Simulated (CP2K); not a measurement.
# BLYP/aug-cc-pVDZ (ngrids 4) run of NO+ (nitrosonium)

What is the vertical singlet–triplet gap of NO+ (nitrosonium) at BLYP/aug-cc-pVDZ (ngrids 4)? 

Program for the calculation: CP2K 2026.2.

5 further runs of the same task are left out: 1 that didn't finish, 4 set aside as unsound or not needed. Runs told in other sessions of the task aren't counted.

### 1 The system as given

NO+ has 2 atoms, charge +1, and is taken as a singlet. As SMILES, `N#[O+]`. Geometry: the measured bond length.

Bond lengths: N1–O2 1.063 Å.

### 2 The charge distribution at BLYP/aug-cc-pVDZ (ngrids 4)

Input file molecule.xyz:

```xyz
2

N      0.000000     0.000000     0.000000
O      0.000000     0.000000     1.063220
```

Input file job.inp:

```
&global
  project job
  run_type ENERGY_FORCE
  print_level MEDIUM
&end global

&force_eval
  method Quickstep
  &dft
    basis_set_file_name ./aug_cc_pvdz.basis
    potential_file_name POTENTIAL
    charge 1
    &qs
      method GAPW
      eps_default 1.0E-10
    &end qs
    &mgrid
      cutoff 280
      rel_cutoff 60
      ngrids 4
    &end mgrid
    &poisson
      periodic NONE
      poisson_solver MULTIPOLE
    &end poisson
    &scf
      scf_guess ATOMIC
      eps_scf 1.0E-07
      max_scf 30
      &ot
        minimizer CG
        preconditioner FULL_ALL
      &end ot
      &outer_scf
        eps_scf 1.0E-07
        max_scf 8
      &end outer_scf
    &end scf
    &xc
      &xc_functional
        &gga_x_b88
        &end gga_x_b88
        &gga_c_lyp
        &end gga_c_lyp
      &end xc_functional
    &end xc
    &localize
      method CRAZY
      operator BERRY
      eps_localization 1.0E-5
      &print
        &wannier_centers
          ions+centers T
          filename =centres.xyz
        &end wannier_centers
        &wannier_spreads
          filename =spreads.txt
        &end wannier_spreads
      &end print
    &end localize
    &print
      &moments
        periodic F
        reference COM
        max_moment 2
      &end moments
      &mo_cubes
        nlumo 1
        nhomo -1
        write_cube F
      &end mo_cubes
      &lowdin ON
      &end lowdin
      &hirshfeld OFF
      &end hirshfeld
      &mo_molden ON
        ndigits 8
        nlumo 1
      &end mo_molden
    &end print
  &end dft
  &subsys
    &cell
      abc 8.6 8.6 9.7
      periodic NONE
    &end cell
    &topology
      coord_file_name molecule.xyz
      coord_file_format XYZ
      &center_coordinates
      &end center_coordinates
    &end topology
    &kind N
      basis_set aug-cc-pVDZ
      potential ALL
    &end kind
    &kind O
      basis_set aug-cc-pVDZ
      potential ALL
    &end kind
  &end subsys
  &print
    &forces ON
    &end forces
  &end print
&end force_eval
```

Started as:

```sh
$ OMP_NUM_THREADS=1 cp2k.psmp -i job.inp -o job.out
```

Log:

```text
CP2K| version string:                                       CP2K version 2026.2
[...]
 GLOBAL| Method name                                                        CP2K
[...]
 GLOBAL| Run type                                                   ENERGY_FORCE
[...]
 DFT| Spin restricted Kohn-Sham (RKS) calculation                            RKS
 DFT| Multiplicity                                                             1
[...]
 DFT| Charge                                                                   1
[...]
 FUNCTIONAL| GGA_X_B88:
[...]
 FUNCTIONAL| GGA_C_LYP:
[...]
 QS| Method:                                                                GAPW
[...]
 QS| Density cutoff [a.u.]:                                                140.0
[...]
 QS| Relative density cutoff [a.u.]:                                        30.0
[...]
                             - Atoms:                                          2
[...]
                             - Spherical basis functions:                     46
[...]
 Number of electrons:                                                         14
[...]
     1 OT CG       0.15E+00    0.5     0.75316229      -114.5847902345 -1.15E+02
[...]
    18 OT CG       0.38E-01    0.5     0.00000009      -129.5517200330 -5.12E-13
  *** SCF run converged in    18 steps ***
[...]
  Overlap energy of the core charge distribution:               0.00000365039750
  Self energy of the core charge distribution:               -120.70969697105313
  Core Hamiltonian energy:                                    -14.65243901893943
  Hartree energy:                                              24.45415766734245
  Exchange-correlation energy:                                 -5.78891436964830
[...]
                     Mulliken Population Analysis
 #  Atom  Element  Kind  Atomic population                           Net charge
       1     N        1          6.286825                              0.713175
       2     O        2          7.713175                              0.286825
 # Total charge                             14.000000                  1.000000
[...]
  Dipole moment [Debye]
    X= -0.3508124E-07 Y= -0.1437675E-06 Z= -0.3247028E+00  Total=      0.3247028
  Quadrupole moment [Debye*Angstrom]
[...]
 HOMO - LUMO gap [eV] :    8.586372
[...]
 ENERGY| Total FORCE_EVAL ( QS ) energy [hartree]           -129.551720032996201
 FORCES| Atomic forces [hartree/bohr]
 FORCES|   Atom     x               y               z               |f|
 FORCES|      1 -1.62458720E-08  1.16627321E-07 -5.97418537E-02   5.97418537E-02
 FORCES|      2  2.79061564E-08 -1.06080414E-07  6.05195491E-02   6.05195491E-02
 FORCES| Sum     1.16602844E-08  1.05469067E-08  7.77695338E-04
 FORCES| Total atomic force                                       7.77695338E-04
[...]
```

It also wrote spreads.txt:

```text
7
1_0
     1      1.36040306      1.31836658
     2      0.05648584      0.05641240
     3      1.75876638      1.68663572
     4      1.73520041      1.66730072
     5      1.74784658      1.67769129
     6      0.07387039      0.07374479
     7      1.75372229      1.68242535
 Total     8.4862949373    8.1625768451
```

Run time: 47 s. Hardware: 1 thread of Arm Neoverse V1, shared host; peak memory 0.44 GiB.

Atomic charges (e):

```tsv
atom	Mulliken	Löwdin
N1	+0.713	+0.666
O2	+0.287	+0.334
```

### 3 The triplet, same level

molecule.xyz is that of step 2.

Input file calc.inp:

```
&GLOBAL
    PROJECT_NAME calc
    RUN_TYPE ENERGY_FORCE
    PRINT_LEVEL MEDIUM
&END GLOBAL

&FORCE_EVAL
    METHOD QUICKSTEP
    &DFT
        BASIS_SET_FILE_NAME ./aug_cc_pvdz.basis
        POTENTIAL_FILE_NAME POTENTIAL
        CHARGE 1
        MULTIPLICITY 3
        LSD T
        # Quickstep
        &QS
            METHOD GAPW
            EPS_DEFAULT 1.0E-10
        &END QS
        &MGRID
            CUTOFF 280
            REL_CUTOFF 60
            NGRIDS 4
        &END MGRID
        &POISSON
            PERIODIC NONE
            POISSON_SOLVER MULTIPOLE
        &END POISSON
        &SCF
            SCF_GUESS ATOMIC
            EPS_SCF 1.0E-06
            MAX_SCF 80
            ADDED_MOS 3
            LEVEL_SHIFT 0.3
            &DIAGONALIZATION
                ALGORITHM STANDARD
            &END DIAGONALIZATION
            &MIXING
                METHOD DIRECT_P_MIXING
                ALPHA 0.4
            &END MIXING
        &END SCF
        &XC
            &XC_FUNCTIONAL
                &GGA_X_B88
                &END GGA_X_B88
                &GGA_C_LYP
                &END GGA_C_LYP
            &END XC_FUNCTIONAL
        &END XC
        &LOCALIZE
            METHOD CRAZY
            OPERATOR BERRY
            EPS_LOCALIZATION 1.0E-5
            &PRINT
                &WANNIER_CENTERS
                    IONS+CENTERS T
                    FILENAME =centres.xyz
                &END WANNIER_CENTERS
                &WANNIER_SPREADS
                    FILENAME =spreads.txt
                &END WANNIER_SPREADS
            &END PRINT
        &END LOCALIZE
        # extra output
        &PRINT
            &MOMENTS
                PERIODIC F
                REFERENCE COM
                MAX_MOMENT 2
            &END MOMENTS
            &MO ON
                ENERGIES T
                OCCUPATION_NUMBERS T
                NDIGITS 6
                &EACH
                    QS_SCF 0
                &END EACH
                ADD_LAST NUMERIC
            &END MO
            &LOWDIN ON
            &END LOWDIN
            &HIRSHFELD OFF
            &END HIRSHFELD
            &MO_MOLDEN ON
                NDIGITS 8
            &END MO_MOLDEN
        &END PRINT
    &END DFT
    # atoms, cell and kinds
    &SUBSYS
        # box in angstrom
        &CELL
            ABC [angstrom] 8.6 8.6 9.7
            PERIODIC NONE
        &END CELL
        &TOPOLOGY
            COORD_FILE_NAME molecule.xyz
            COORD_FILE_FORMAT XYZ
            &CENTER_COORDINATES
            &END CENTER_COORDINATES
        &END TOPOLOGY
        &KIND N
            BASIS_SET aug-cc-pVDZ
            POTENTIAL ALL
        &END KIND
        &KIND O
            BASIS_SET aug-cc-pVDZ
            POTENTIAL ALL
        &END KIND
    &END SUBSYS
    # extra output
    &PRINT
        &FORCES ON
        &END FORCES
    &END PRINT
&END FORCE_EVAL
```

Started as:

```sh
$ OMP_NUM_THREADS=1 cp2k.psmp calc.inp > calc.out
```

Log, shortened:

```text
CP2K| version string:                                       CP2K version 2026.2
[...]
 GLOBAL| Method name                                                        CP2K
[...]
 GLOBAL| Run type                                                   ENERGY_FORCE
[...]
 DFT| Spin unrestricted (spin-polarized) Kohn-Sham calculation               UKS
 DFT| Multiplicity                                                             3
[...]
 DFT| Charge                                                                   1
[...]
 FUNCTIONAL| GGA_X_B88:
[...]
 FUNCTIONAL| GGA_C_LYP:
[...]
 QS| Method:                                                                GAPW
[...]
 QS| Density cutoff [a.u.]:                                                140.0
[...]
 QS| Relative density cutoff [a.u.]:                                        30.0
[...]
                             - Atoms:                                          2
[...]
                             - Spherical basis functions:                     46
[...]
 Number of electrons:                                                          8
[...]
     1 P_Mix/Diag. 0.40E+00    0.9     0.68614621      -125.0583424907 -1.25E+02
[...]
    24 DIIS/Diag.  0.17E-05    1.1     0.00000085      -129.2720445688 -4.32E-12
  *** SCF run converged in    24 steps ***
[...]
  Overlap energy of the core charge distribution:               0.00000365039750
  Self energy of the core charge distribution:               -120.70969697105313
  Core Hamiltonian energy:                                    -14.17282486276179
  Hartree energy:                                              24.30505687861016
  Exchange-correlation energy:                                 -5.84517638216066
[...]
  Ideal and single determinant S**2 :                    2.000000       2.005227
[...]
                     Mulliken Population Analysis
 #  Atom  Element  Kind  Atomic population (alpha,beta) Net charge  Spin moment
       1     N        1         3.898653     2.464582     0.636765     1.434071
       2     O        2         4.101347     3.535418     0.363235     0.565929
 # Total charge and spin        8.000000     6.000000     1.000000     2.000000
[...]
  Dipole moment [Debye]
    X=  0.7654252E-09 Y=  0.7633604E-09 Z= -0.1238865E+01  Total=      1.2388650
  Quadrupole moment [Debye*Angstrom]
[...]
 ENERGY| Total FORCE_EVAL ( QS ) energy [hartree]           -129.272044568759071
[...]
```

It also wrote centres.xyz:

```text
10
 Particles+Wannier centers. Iteration:1_0
  N         4.3000000000        4.3000000000        4.3183900000
  O         4.3000000000        4.3000000000        5.3816100000
  X        -4.0987173730       -4.0987941333       -4.1755565720
  X         4.2999999999        4.2999999999       -4.3187998405
  X         4.0987173949        4.0987941512       -4.1755565187
  X         4.1460064944       -4.1459468881       -4.7976724790
  X        -4.1460065255        4.1459468625       -4.7976724777
  X        -4.0658730124       -4.0659621353        4.1393297834
  X         4.3000000000        4.3000000000        4.3189802715
  X         4.0658730220        4.0659621429        4.1393297632
       8
 Particles+Wannier centers. Iteration:1_0
  N         4.3000000000        4.3000000000        4.3183900000
  O         4.3000000000        4.3000000000        5.3816100000
  X         4.2991185333       -4.2991186706       -4.2658607330
  X         4.2999988214       -4.2999988217       -4.3187090051
  X        -4.0480581003       -4.2382391647       -4.7900630782
  X         4.1144847643       -4.1144932649       -4.7966335907
  X         4.2382531882        4.0480523351       -4.7900645875
  X         4.2999995242       -4.2999995233        4.3181596801
```

It also wrote spreads.txt:

```text
8
1_0
     1      1.26441479      1.22839596
     2      0.05920468      0.05912396
     3      1.26441482      1.22839599
     4      1.57582183      1.51940869
     5      1.57582191      1.51940877
     6      1.48880668      1.43877900
     7      0.07831209      0.07817109
     8      1.48880670      1.43877902
 Total     8.7956034959    8.5104624751
     6
1_0
     1      2.47268499      2.31673564
     2      0.05514197      0.05507210
     3      1.90805913      1.82384503
     4      1.85820848      1.77968025
     5      1.90804162      1.82382877
     6      0.07118630      0.07106990
 Total     8.2733224930    7.8702316852
```

Run time: 28 s. Hardware: 1 thread of Arm Neoverse V1, shared host; peak memory 0.53 GiB.

Atomic charges (e):

```tsv
atom	Mulliken	Löwdin
N1	+0.637	+0.696
O2	+0.363	+0.304
```

### 4 What came out

At BLYP/aug-cc-pVDZ (ngrids 4):

| quantity | value |
| --- | --- |
| singlet: total energy | -129.55172 Eh |
| singlet: HOMO energy | -23.11 eV |
| singlet: LUMO energy | -14.52 eV |
| singlet: HOMO–LUMO gap | 8.59 eV |
| singlet: largest force on an atom | 3.112 eV/Å |
| triplet: total energy | -129.27204 Eh |
| triplet: HOMO energy (highest over α and β) | -15.29 eV |
| triplet: ⟨S²⟩ | 2.005 |
| triplet: largest force on an atom | 16.457 eV/Å |
| vertical energy of the triplet above the singlet | 7.610 eV |

In words: At this shape the triplet lies 7.61 eV (175 kcal/mol) above the singlet. The largest force (singlet) is 3.11 eV/Å: the shape isn't a stationary point for this species at this level.
